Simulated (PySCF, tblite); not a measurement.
# C2H4O: diradical character, part 2 of 4

tblite 0.8.0 and PySCF 2.14.0. Atoms count from 0. Earlier steps stand in the parts before.

### Step 8. Diradical character: wB97X/def2-TZVP, geometry of multiplicity 3

The job: settings as JSON, then the geometry in Å.

```
{"job": {"kind": "bs", "xc": "wB97X", "basis": "def2-TZVP", "rks": true, "grid": 1}, "charge": 0, "high_spin_multiplicity": 3}
C     -0.423106     0.706900    -0.031176
C      0.807537    -0.105326     0.037642
O     -1.649255     0.289135     0.281934
H      0.798608    -0.946173    -0.685606
H      1.684174     0.518444    -0.186701
H      0.950059    -0.540618     1.045683
H     -2.161250     0.087346    -0.516031
```

Level: wB97X/def2-TZVP high-spin, broken-symmetry and restricted single points, gas phase.

Output:

```text
high-spin state, multiplicity 3
final grid: 25432 points
cycle   1  E = -153.7213619235  dE = -1.664e-02  |g| = 4.228e-02  |ddm| = 1.764e-01
cycle   2  E = -153.7224657523  dE = -1.104e-03  |g| = 2.369e-02  |ddm| = 6.668e-02
cycle   3  E = -153.7227861671  dE = -3.204e-04  |g| = 1.121e-02  |ddm| = 1.902e-02
cycle   4  E = -153.7228826949  dE = -9.653e-05  |g| = 4.763e-03  |ddm| = 1.457e-02
cycle   5  E = -153.7229054304  dE = -2.274e-05  |g| = 1.604e-03  |ddm| = 7.788e-03
cycle   6  E = -153.7229100980  dE = -4.668e-06  |g| = 4.623e-04  |ddm| = 4.628e-03
cycle   7  E = -153.7229103875  dE = -2.895e-07  |g| = 1.786e-04  |ddm| = 9.920e-04
cycle   8  E = -153.7229104301  dE = -4.260e-08  |g| = 5.005e-05  |ddm| = 4.175e-04
cycle   9  E = -153.7229104338  dE = -3.703e-09  |g| = 1.413e-05  |ddm| = 1.261e-04
converged SCF energy = -153.7229104338

broken-symmetry state, M_S = 0, start: spins of the second site flipped
final grid: 25432 points
cycle   1  E = -153.7104949141  dE = -1.076e-02  |g| = 3.507e-02  |ddm| = 1.870e-01
cycle   2  E = -153.7144599627  dE = -3.965e-03  |g| = 2.217e-02  |ddm| = 1.186e-01
cycle   3  E = -153.7175129192  dE = -3.053e-03  |g| = 1.411e-02  |ddm| = 1.446e-01
cycle   4  E = -153.7187000932  dE = -1.187e-03  |g| = 9.063e-03  |ddm| = 9.071e-02
cycle   5  E = -153.7192662018  dE = -5.661e-04  |g| = 4.472e-03  |ddm| = 9.165e-02
cycle   6  E = -153.7193297678  dE = -6.357e-05  |g| = 1.362e-03  |ddm| = 2.806e-02
cycle   7  E = -153.7193387273  dE = -8.959e-06  |g| = 4.629e-04  |ddm| = 1.236e-02
cycle   8  E = -153.7193392345  dE = -5.072e-07  |g| = 1.766e-04  |ddm| = 3.218e-03
cycle   9  E = -153.7193393792  dE = -1.447e-07  |g| = 1.112e-04  |ddm| = 9.386e-04
cycle  10  E = -153.7193394623  dE = -8.314e-08  |g| = 8.977e-05  |ddm| = 5.301e-04
cycle  11  E = -153.7193395835  dE = -1.211e-07  |g| = 5.224e-05  |ddm| = 1.109e-03
cycle  12  E = -153.7193396346  dE = -5.111e-08  |g| = 1.963e-05  |ddm| = 1.013e-03
cycle  13  E = -153.7193396391  dE = -4.575e-09  |g| = 6.029e-06  |ddm| = 3.468e-04
converged SCF energy = -153.7193396391

<S^2> high spin = 2.0075, broken symmetry = 0.6615
E(HS) - E(BS) = -783.70 cm-1
J_noodleman = 783.70 cm-1
J_unprojected = 391.85 cm-1
J_yamaguchi = 582.23 cm-1

restricted closed-shell singlet
final grid: 25432 points
cycle   1  E = -153.7088327268  dE = -1.084e-02  |g| = 8.890e-02  |ddm| = 5.471e-01
cycle   2  E = -153.7093946325  dE = -5.619e-04  |g| = 8.380e-02  |ddm| = 1.654e-01
cycle   3  E = -153.7105177629  dE = -1.123e-03  |g| = 1.172e-02  |ddm| = 6.678e-02
cycle   4  E = -153.7105839852  dE = -6.622e-05  |g| = 3.481e-03  |ddm| = 5.040e-02
cycle   5  E = -153.7105975623  dE = -1.358e-05  |g| = 9.847e-04  |ddm| = 3.265e-02
cycle   6  E = -153.7105987767  dE = -1.214e-06  |g| = 5.038e-04  |ddm| = 6.849e-03
cycle   7  E = -153.7105991449  dE = -3.682e-07  |g| = 2.512e-04  |ddm| = 3.156e-03
cycle   8  E = -153.7105993292  dE = -1.843e-07  |g| = 1.477e-04  |ddm| = 1.849e-03
cycle   9  E = -153.7105994276  dE = -9.840e-08  |g| = 9.265e-05  |ddm| = 1.332e-03
cycle  10  E = -153.7105994699  dE = -4.225e-08  |g| = 3.216e-05  |ddm| = 1.087e-03
cycle  11  E = -153.7105994742  dE = -4.369e-09  |g| = 1.061e-05  |ddm| = 3.916e-04
converged SCF energy = -153.7105994742
```

Wall time 11 s (1 thread of Arm Neoverse N1, shared host); peak memory 0.41 GiB.

In short:

```csv
quantity,value
J (Yamaguchi),582 cm⁻¹
"low less high spin, projected",3.3 kcal/mol
closed shell less high spin (no spin gap: the broken-symmetry state lies far lower),7.7 kcal/mol
```

### Step 9. Diradical character: BHandHLYP/def2-TZVP, geometry of multiplicity 3

The job, as its differences from that of step 8:

```diff
@@ -1,2 +1,2 @@
-{"job": {"kind": "bs", "xc": "wB97X", "basis": "def2-TZVP", "rks": true, "grid": 1}, "charge": 0, "high_spin_multiplicity": 3}
+{"job": {"kind": "bs", "xc": "BHandHLYP", "basis": "def2-TZVP", "rks": true, "grid": 1}, "charge": 0, "high_spin_multiplicity": 3}
 C     -0.423106     0.706900    -0.031176
```

Method: BHandHLYP/def2-TZVP high-spin, broken-symmetry and restricted single points, gas phase.

Output:

```text
high-spin state, multiplicity 3
final grid: 25432 points
cycle   1  E = -153.6789508429  dE = -1.022e-02  |g| = 3.615e-02  |ddm| = 1.683e-01
cycle   2  E = -153.6796415870  dE = -6.907e-04  |g| = 2.386e-02  |ddm| = 7.677e-02
cycle   3  E = -153.6799646303  dE = -3.230e-04  |g| = 6.542e-03  |ddm| = 2.001e-02
cycle   4  E = -153.6800139314  dE = -4.930e-05  |g| = 3.813e-03  |ddm| = 1.207e-02
cycle   5  E = -153.6800246865  dE = -1.076e-05  |g| = 1.383e-03  |ddm| = 5.438e-03
cycle   6  E = -153.6800265998  dE = -1.913e-06  |g| = 4.025e-04  |ddm| = 2.905e-03
cycle   7  E = -153.6800267336  dE = -1.338e-07  |g| = 1.491e-04  |ddm| = 6.220e-04
cycle   8  E = -153.6800267523  dE = -1.866e-08  |g| = 4.515e-05  |ddm| = 1.991e-04
cycle   9  E = -153.6800267545  dE = -2.259e-09  |g| = 1.413e-05  |ddm| = 8.547e-05
converged SCF energy = -153.6800267545

broken-symmetry state, M_S = 0, start: spins of the second site flipped
final grid: 25432 points
cycle   1  E = -153.6714455410  dE = -1.392e-02  |g| = 3.602e-02  |ddm| = 2.720e-01
cycle   2  E = -153.6749826480  dE = -3.537e-03  |g| = 1.826e-02  |ddm| = 1.215e-01
cycle   3  E = -153.6765281404  dE = -1.545e-03  |g| = 1.425e-02  |ddm| = 9.488e-02
cycle   4  E = -153.6771666149  dE = -6.385e-04  |g| = 7.036e-03  |ddm| = 5.868e-02
cycle   5  E = -153.6773920852  dE = -2.255e-04  |g| = 4.193e-03  |ddm| = 4.232e-02
cycle   6  E = -153.6774433698  dE = -5.128e-05  |g| = 1.185e-03  |ddm| = 2.691e-02
cycle   7  E = -153.6774466411  dE = -3.271e-06  |g| = 5.473e-04  |ddm| = 4.147e-03
cycle   8  E = -153.6774480771  dE = -1.436e-06  |g| = 3.773e-04  |ddm| = 2.870e-03
cycle   9  E = -153.6774493116  dE = -1.235e-06  |g| = 2.781e-04  |ddm| = 2.675e-03
cycle  10  E = -153.6774501123  dE = -8.007e-07  |g| = 2.000e-04  |ddm| = 2.534e-03
cycle  11  E = -153.6774506059  dE = -4.935e-07  |g| = 6.695e-05  |ddm| = 3.179e-03
cycle  12  E = -153.6774506426  dE = -3.675e-08  |g| = 2.227e-05  |ddm| = 9.308e-04
cycle  13  E = -153.6774506437  dE = -1.137e-09  |g| = 1.239e-05  |ddm| = 1.391e-04
converged SCF energy = -153.6774506437

<S^2> high spin = 2.0077, broken symmetry = 0.7239
E(HS) - E(BS) = -565.39 cm-1
J_noodleman = 565.39 cm-1
J_unprojected = 282.70 cm-1
J_yamaguchi = 440.39 cm-1

restricted closed-shell singlet
final grid: 25432 points
cycle   1  E = -153.6633266783  dE = -1.057e-02  |g| = 8.801e-02  |ddm| = 6.799e-01
cycle   2  E = -153.6635359001  dE = -2.092e-04  |g| = 8.585e-02  |ddm| = 1.210e-01
cycle   3  E = -153.6647242844  dE = -1.188e-03  |g| = 1.201e-02  |ddm| = 6.819e-02
cycle   4  E = -153.6647570695  dE = -3.279e-05  |g| = 2.026e-03  |ddm| = 1.867e-02
cycle   5  E = -153.6647599622  dE = -2.893e-06  |g| = 5.494e-04  |ddm| = 8.378e-03
cycle   6  E = -153.6647602625  dE = -3.003e-07  |g| = 2.695e-04  |ddm| = 2.623e-03
cycle   7  E = -153.6647603445  dE = -8.197e-08  |g| = 1.346e-04  |ddm| = 9.573e-04
cycle   8  E = -153.6647603913  dE = -4.684e-08  |g| = 7.412e-05  |ddm| = 8.257e-04
cycle   9  E = -153.6647604115  dE = -2.016e-08  |g| = 4.012e-05  |ddm| = 6.264e-04
cycle  10  E = -153.6647604165  dE = -4.967e-09  |g| = 1.173e-05  |ddm| = 4.021e-04
converged SCF energy = -153.6647604165
```

It took 9.2 s on 1 thread of Arm Neoverse N1, shared host; peak memory 0.41 GiB.

In short:

```csv
quantity,value
J (Yamaguchi),440 cm⁻¹
"low less high spin, projected",2.5 kcal/mol
closed shell less high spin (no spin gap: the broken-symmetry state lies far lower),9.6 kcal/mol
```

### Step 10. Diradical character: HF/def2-SVPD, grid 3, geometry of multiplicity 3

The job, as its differences from that of step 9:

```diff
@@ -1,2 +1,2 @@
-{"job": {"kind": "bs", "xc": "BHandHLYP", "basis": "def2-TZVP", "rks": true, "grid": 1}, "charge": 0, "high_spin_multiplicity": 3}
+{"job": {"kind": "bs", "xc": "HF", "basis": "def2-SVPD", "rks": true, "grid": 3, "x2c": false}, "charge": 0, "high_spin_multiplicity": 3}
 C     -0.423106     0.706900    -0.031176
```

Level: HF/def2-SVPD high-spin, broken-symmetry and restricted single points, gas phase.

Output:

```text
high-spin state, multiplicity 3
final grid: 81552 points
cycle   1  E = -152.6290657289  dE =  2.915e-01  |g| = 3.287e-01  |ddm| = 2.174e+00
cycle   2  E = -152.6981682845  dE = -6.910e-02  |g| = 1.539e-01  |ddm| = 7.407e-01
cycle   3  E = -152.7126009334  dE = -1.443e-02  |g| = 6.598e-02  |ddm| = 2.384e-01
cycle   4  E = -152.7174014285  dE = -4.800e-03  |g| = 2.418e-02  |ddm| = 1.914e-01
cycle   5  E = -152.7183946913  dE = -9.933e-04  |g| = 1.205e-02  |ddm| = 8.671e-02
cycle   6  E = -152.7186751706  dE = -2.805e-04  |g| = 4.497e-03  |ddm| = 4.570e-02
cycle   7  E = -152.7187129077  dE = -3.774e-05  |g| = 1.566e-03  |ddm| = 1.604e-02
cycle   8  E = -152.7187170246  dE = -4.117e-06  |g| = 5.877e-04  |ddm| = 4.827e-03
cycle   9  E = -152.7187176264  dE = -6.018e-07  |g| = 2.519e-04  |ddm| = 1.908e-03
cycle  10  E = -152.7187177343  dE = -1.079e-07  |g| = 1.119e-04  |ddm| = 7.479e-04
cycle  11  E = -152.7187177569  dE = -2.252e-08  |g| = 4.110e-05  |ddm| = 3.674e-04
cycle  12  E = -152.7187177602  dE = -3.371e-09  |g| = 1.425e-05  |ddm| = 1.388e-04
converged SCF energy = -152.7187177602

broken-symmetry state, M_S = 0, start: spins of the second site flipped
final grid: 81552 points
cycle   1  E = -152.6934813559  dE = -1.479e-02  |g| = 4.577e-02  |ddm| = 3.392e-01
cycle   2  E = -152.6976592982  dE = -4.178e-03  |g| = 2.684e-02  |ddm| = 1.557e-01
cycle   3  E = -152.7004115452  dE = -2.752e-03  |g| = 1.451e-02  |ddm| = 1.454e-01
cycle   4  E = -152.7013796433  dE = -9.681e-04  |g| = 7.638e-03  |ddm| = 8.171e-02
cycle   5  E = -152.7016548432  dE = -2.752e-04  |g| = 2.779e-03  |ddm| = 5.660e-02
cycle   6  E = -152.7016800939  dE = -2.525e-05  |g| = 1.421e-03  |ddm| = 1.636e-02
cycle   7  E = -152.7016867631  dE = -6.669e-06  |g| = 7.195e-04  |ddm| = 9.831e-03
cycle   8  E = -152.7016888913  dE = -2.128e-06  |g| = 5.518e-04  |ddm| = 3.206e-03
cycle   9  E = -152.7016908499  dE = -1.959e-06  |g| = 4.428e-04  |ddm| = 3.408e-03
cycle  10  E = -152.7016928281  dE = -1.978e-06  |g| = 3.237e-04  |ddm| = 4.587e-03
cycle  11  E = -152.7016944560  dE = -1.628e-06  |g| = 1.466e-04  |ddm| = 6.566e-03
cycle  12  E = -152.7016947174  dE = -2.614e-07  |g| = 5.136e-05  |ddm| = 3.042e-03
cycle  13  E = -152.7016947328  dE = -1.546e-08  |g| = 2.039e-05  |ddm| = 7.409e-04
cycle  14  E = -152.7016947341  dE = -1.236e-09  |g| = 1.047e-05  |ddm| = 1.381e-04
converged SCF energy = -152.7016947341

<S^2> high spin = 2.0141, broken symmetry = 0.8142
E(HS) - E(BS) = -3736.12 cm-1
J_noodleman = 3736.12 cm-1
J_unprojected = 1868.06 cm-1
J_yamaguchi = 3113.65 cm-1

restricted closed-shell singlet
final grid: 81552 points
cycle   1  E = -152.6764066927  dE = -1.403e-02  |g| = 4.838e-02  |ddm| = 8.900e-01
cycle   2  E = -152.6776084377  dE = -1.202e-03  |g| = 1.859e-02  |ddm| = 2.865e-01
cycle   3  E = -152.6778333348  dE = -2.249e-04  |g| = 1.043e-02  |ddm| = 1.259e-01
cycle   4  E = -152.6778980734  dE = -6.474e-05  |g| = 2.786e-03  |ddm| = 7.308e-02
cycle   5  E = -152.6779063835  dE = -8.310e-06  |g| = 1.267e-03  |ddm| = 2.027e-02
cycle   6  E = -152.6779094101  dE = -3.027e-06  |g| = 7.837e-04  |ddm| = 6.386e-03
cycle   7  E = -152.6779110048  dE = -1.595e-06  |g| = 5.661e-04  |ddm| = 4.065e-03
cycle   8  E = -152.6779124265  dE = -1.422e-06  |g| = 2.939e-04  |ddm| = 5.733e-03
cycle   9  E = -152.6779128679  dE = -4.414e-07  |g| = 6.579e-05  |ddm| = 4.642e-03
cycle  10  E = -152.6779128782  dE = -1.032e-08  |g| = 1.977e-05  |ddm| = 5.909e-04
cycle  11  E = -152.6779128787  dE = -5.286e-10  |g| = 6.125e-06  |ddm| = 1.305e-04
converged SCF energy = -152.6779128787
```

Run time: 2.8 s. Hardware: 1 thread of Arm Neoverse N1, shared host; peak memory 0.41 GiB.

Key values:

```csv
quantity,value
J (Yamaguchi),3114 cm⁻¹
"low less high spin, projected",17.9 kcal/mol
closed shell less high spin (no spin gap: the broken-symmetry state lies far lower),25.6 kcal/mol
```

### Step 11. Diradical character: HF/pcseg-1, geometry of multiplicity 3

The job, as its differences from that of step 10:

```diff
@@ -1,2 +1,2 @@
-{"job": {"kind": "bs", "xc": "HF", "basis": "def2-SVPD", "rks": true, "grid": 3, "x2c": false}, "charge": 0, "high_spin_multiplicity": 3}
+{"job": {"kind": "bs", "xc": "HF", "basis": "pcseg-1", "rks": true, "grid": 1, "x2c": false}, "charge": 0, "high_spin_multiplicity": 3}
 C     -0.423106     0.706900    -0.031176
```

Method: HF/pcseg-1 high-spin, broken-symmetry and restricted single points, gas phase.

Output:

```text
high-spin state, multiplicity 3
final grid: 25432 points
cycle   1  E = -152.6943653365  dE =  3.159e-01  |g| = 3.253e-01  |ddm| = 1.942e+00
cycle   2  E = -152.7606047247  dE = -6.624e-02  |g| = 1.504e-01  |ddm| = 4.632e-01
cycle   3  E = -152.7741752074  dE = -1.357e-02  |g| = 6.443e-02  |ddm| = 1.521e-01
cycle   4  E = -152.7784924645  dE = -4.317e-03  |g| = 2.285e-02  |ddm| = 1.099e-01
cycle   5  E = -152.7793599104  dE = -8.674e-04  |g| = 1.142e-02  |ddm| = 5.195e-02
cycle   6  E = -152.7795952186  dE = -2.353e-04  |g| = 4.391e-03  |ddm| = 2.778e-02
cycle   7  E = -152.7796307001  dE = -3.548e-05  |g| = 1.424e-03  |ddm| = 1.184e-02
cycle   8  E = -152.7796339898  dE = -3.290e-06  |g| = 4.941e-04  |ddm| = 3.713e-03
cycle   9  E = -152.7796343667  dE = -3.770e-07  |g| = 2.275e-04  |ddm| = 1.143e-03
cycle  10  E = -152.7796344500  dE = -8.331e-08  |g| = 1.038e-04  |ddm| = 5.376e-04
cycle  11  E = -152.7796344703  dE = -2.025e-08  |g| = 3.502e-05  |ddm| = 2.857e-04
cycle  12  E = -152.7796344728  dE = -2.479e-09  |g| = 1.270e-05  |ddm| = 1.019e-04
converged SCF energy = -152.7796344728

broken-symmetry state, M_S = 0, start: spins of the second site flipped
final grid: 25432 points
cycle   1  E = -152.7547039496  dE = -1.417e-02  |g| = 4.505e-02  |ddm| = 1.948e-01
cycle   2  E = -152.7588078874  dE = -4.104e-03  |g| = 2.689e-02  |ddm| = 1.023e-01
cycle   3  E = -152.7616270117  dE = -2.819e-03  |g| = 1.474e-02  |ddm| = 1.114e-01
cycle   4  E = -152.7626987924  dE = -1.072e-03  |g| = 7.164e-03  |ddm| = 8.046e-02
cycle   5  E = -152.7629468315  dE = -2.480e-04  |g| = 2.652e-03  |ddm| = 4.689e-02
cycle   6  E = -152.7629722498  dE = -2.542e-05  |g| = 1.432e-03  |ddm| = 1.403e-02
cycle   7  E = -152.7629776930  dE = -5.443e-06  |g| = 8.102e-04  |ddm| = 5.950e-03
cycle   8  E = -152.7629805684  dE = -2.875e-06  |g| = 6.301e-04  |ddm| = 3.193e-03
cycle   9  E = -152.7629834160  dE = -2.848e-06  |g| = 4.982e-04  |ddm| = 4.036e-03
cycle  10  E = -152.7629860586  dE = -2.643e-06  |g| = 3.553e-04  |ddm| = 5.018e-03
cycle  11  E = -152.7629880238  dE = -1.965e-06  |g| = 1.485e-04  |ddm| = 6.827e-03
cycle  12  E = -152.7629882782  dE = -2.544e-07  |g| = 4.283e-05  |ddm| = 2.912e-03
cycle  13  E = -152.7629882867  dE = -8.494e-09  |g| = 1.572e-05  |ddm| = 4.631e-04
converged SCF energy = -152.7629882867

<S^2> high spin = 2.0127, broken symmetry = 0.8036
E(HS) - E(BS) = -3653.42 cm-1
J_noodleman = 3653.42 cm-1
J_unprojected = 1826.71 cm-1
J_yamaguchi = 3021.72 cm-1

restricted closed-shell singlet
final grid: 25432 points
cycle   1  E = -152.7392892716  dE = -1.179e-02  |g| = 4.368e-02  |ddm| = 2.743e-01
cycle   2  E = -152.7401306237  dE = -8.414e-04  |g| = 1.711e-02  |ddm| = 9.557e-02
cycle   3  E = -152.7402738026  dE = -1.432e-04  |g| = 9.543e-03  |ddm| = 3.746e-02
cycle   4  E = -152.7403168431  dE = -4.304e-05  |g| = 1.985e-03  |ddm| = 2.618e-02
cycle   5  E = -152.7403210648  dE = -4.222e-06  |g| = 8.582e-04  |ddm| = 7.472e-03
cycle   6  E = -152.7403222148  dE = -1.150e-06  |g| = 4.799e-04  |ddm| = 2.971e-03
cycle   7  E = -152.7403227327  dE = -5.179e-07  |g| = 3.427e-04  |ddm| = 1.946e-03
cycle   8  E = -152.7403231660  dE = -4.334e-07  |g| = 2.120e-04  |ddm| = 2.451e-03
cycle   9  E = -152.7403234073  dE = -2.413e-07  |g| = 4.970e-05  |ddm| = 3.063e-03
cycle  10  E = -152.7403234159  dE = -8.571e-09  |g| = 1.340e-05  |ddm| = 5.804e-04
converged SCF energy = -152.7403234159
```

Run time: 1.2 s. Hardware: 1 thread of Arm Neoverse N1, shared host; peak memory 0.41 GiB.

In short:

```csv
quantity,value
J (Yamaguchi),3022 cm⁻¹
"low less high spin, projected",17.4 kcal/mol
closed shell less high spin (no spin gap: the broken-symmetry state lies far lower),24.7 kcal/mol
```

### Step 12. Diradical character: BHandHLYP/def2-TZVP, other SCF options, geometry of multiplicity 3

The job: settings as JSON, then the geometry in Å.

```
{"job": {"kind": "bs", "xc": "BHandHLYP", "basis": "def2-TZVP", "rks": true, "grid": 1, "scf": {"max_cycle": 63}}, "charge": 0, "high_spin_multiplicity": 3}
C     -0.423106     0.706900    -0.031176
C      0.130683     0.341398    -0.000208
O     -1.649255     0.289135     0.281934
H      0.798608    -0.946173    -0.685606
H      1.684174     0.518444    -0.186701
H      0.950059    -0.540618     1.045683
H     -2.161250     0.087346    -0.516031
```

With the program's defaults for keys left out, this is: BHandHLYP/def2-TZVP high-spin, broken-symmetry and restricted single points, gas phase.

Output:

```text
high-spin state, multiplicity 3
final grid: 25432 points
cycle   1  E = -151.0129574785  dE =  2.967e+00  |g| = 9.659e-01  |ddm| = 3.738e+00
cycle   2  E = -150.6212614308  dE =  3.917e-01  |g| = 1.269e+00  |ddm| = 5.852e+01
cycle   3  E = -151.3980576544  dE = -7.768e-01  |g| = 1.201e-01  |ddm| = 5.217e+01
cycle   4  E = -151.4090017069  dE = -1.094e-02  |g| = 4.420e-02  |ddm| = 1.737e+00
cycle   5  E = -151.4104831433  dE = -1.481e-03  |g| = 2.092e-02  |ddm| = 2.604e-01
cycle   6  E = -151.4109745296  dE = -4.914e-04  |g| = 1.094e-02  |ddm| = 4.248e-01
cycle   7  E = -151.4111531515  dE = -1.786e-04  |g| = 4.194e-03  |ddm| = 3.940e-01
cycle   8  E = -151.4111757343  dE = -2.258e-05  |g| = 1.649e-03  |ddm| = 1.620e-01
cycle   9  E = -151.4111816445  dE = -5.910e-06  |g| = 5.279e-04  |ddm| = 1.081e-01
cycle  10  E = -151.4111823091  dE = -6.646e-07  |g| = 2.062e-04  |ddm| = 3.459e-02
cycle  11  E = -151.4111824010  dE = -9.187e-08  |g| = 7.848e-05  |ddm| = 3.601e-03
cycle  12  E = -151.4111824169  dE = -1.596e-08  |g| = 2.917e-05  |ddm| = 2.534e-03
cycle  13  E = -151.4111824193  dE = -2.345e-09  |g| = 1.333e-05  |ddm| = 1.002e-03
converged SCF energy = -151.4111824193

broken-symmetry state, M_S = 0, start: spins of the second site flipped
final grid: 25432 points
cycle   1  E = -151.3829927106  dE = -1.313e-02  |g| = 3.129e-02  |ddm| = 4.287e+00
cycle   2  E = -151.3854667320  dE = -2.474e-03  |g| = 1.565e-02  |ddm| = 1.449e+00
cycle   3  E = -151.3862224594  dE = -7.557e-04  |g| = 1.046e-02  |ddm| = 5.629e-01
cycle   4  E = -151.3863973279  dE = -1.749e-04  |g| = 3.252e-03  |ddm| = 3.786e-01
cycle   5  E = -151.3864250697  dE = -2.774e-05  |g| = 1.789e-03  |ddm| = 3.778e-01
cycle   6  E = -151.3864343510  dE = -9.281e-06  |g| = 1.294e-03  |ddm| = 1.347e-01
cycle   7  E = -151.3864439217  dE = -9.571e-06  |g| = 1.206e-03  |ddm| = 2.718e-02
cycle   8  E = -151.3864594372  dE = -1.552e-05  |g| = 1.167e-03  |ddm| = 5.656e-02
cycle   9  E = -151.3864742166  dE = -1.478e-05  |g| = 1.156e-03  |ddm| = 7.044e-02
cycle  10  E = -151.3864864285  dE = -1.221e-05  |g| = 1.149e-03  |ddm| = 6.089e-02
cycle  11  E = -151.3865324992  dE = -4.607e-05  |g| = 1.120e-03  |ddm| = 2.295e-01
cycle  12  E = -151.3866589736  dE = -1.265e-04  |g| = 8.796e-04  |ddm| = 7.094e-01
cycle  13  E = -151.3865017315  dE =  1.572e-04  |g| = 1.399e-03  |ddm| = 8.673e-01
cycle  14  E = -151.3866818764  dE = -1.801e-04  |g| = 3.828e-04  |ddm| = 1.062e+00
cycle  15  E = -151.3866811852  dE =  6.912e-07  |g| = 4.937e-04  |ddm| = 2.330e-02
cycle  16  E = -151.3866788785  dE =  2.307e-06  |g| = 7.584e-04  |ddm| = 3.193e-01
cycle  17  E = -151.3866849201  dE = -6.042e-06  |g| = 2.758e-04  |ddm| = 2.417e-01
cycle  18  E = -151.3866863934  dE = -1.473e-06  |g| = 1.679e-04  |ddm| = 1.245e-01
cycle  19  E = -151.3866866944  dE = -3.011e-07  |g| = 6.200e-05  |ddm| = 1.876e-02
cycle  20  E = -151.3866867393  dE = -4.482e-08  |g| = 2.291e-05  |ddm| = 7.433e-03
cycle  21  E = -151.3866867480  dE = -8.683e-09  |g| = 2.327e-06  |ddm| = 5.269e-03
converged SCF energy = -151.3866867480

<S^2> high spin = 2.0643, broken symmetry = 1.0192
E(HS) - E(BS) = -5376.18 cm-1
J_noodleman = 5376.18 cm-1
J_unprojected = 2688.09 cm-1
J_yamaguchi = 5144.40 cm-1

restricted closed-shell singlet
final grid: 25432 points
cycle   1  E = -151.2933106232  dE = -2.591e-02  |g| = 1.855e-01  |ddm| = 4.560e+00
cycle   2  E = -151.2960368004  dE = -2.726e-03  |g| = 1.709e-01  |ddm| = 1.192e+01
cycle   3  E = -151.3082707912  dE = -1.223e-02  |g| = 2.332e-02  |ddm| = 1.049e+01
cycle   4  E = -151.3084839169  dE = -2.131e-04  |g| = 5.785e-03  |ddm| = 4.985e-01
cycle   5  E = -151.3085062446  dE = -2.233e-05  |g| = 2.782e-03  |ddm| = 3.217e-01
cycle   6  E = -151.3085104507  dE = -4.206e-06  |g| = 1.062e-03  |ddm| = 2.727e-02
cycle   7  E = -151.3085115534  dE = -1.103e-06  |g| = 6.110e-04  |ddm| = 4.258e-02
cycle   8  E = -151.3085121314  dE = -5.780e-07  |g| = 6.308e-04  |ddm| = 9.287e-03
cycle   9  E = -151.3085127187  dE = -5.873e-07  |g| = 6.467e-04  |ddm| = 1.767e-02
cycle  10  E = -151.3085123043  dE =  4.144e-07  |g| = 6.150e-04  |ddm| = 1.176e-02
cycle  11  E = -151.3085088745  dE =  3.430e-06  |g| = 2.836e-04  |ddm| = 1.421e-01
cycle  12  E = -151.3085082119  dE =  6.626e-07  |g| = 9.109e-05  |ddm| = 8.219e-02
cycle  13  E = -151.3085081653  dE =  4.663e-08  |g| = 1.859e-05  |ddm| = 2.611e-02
cycle  14  E = -151.3085081653  dE =  4.965e-11  |g| = 8.611e-06  |ddm| = 5.058e-03
converged SCF energy = -151.3085081653
```

Run time: 13 s. Hardware: 1 thread of Arm Neoverse N1, shared host; peak memory 0.42 GiB.

Diagnosis: the input is at fault (atoms too close), so its values are no properties of the molecule.

[end of part 2 of 4]
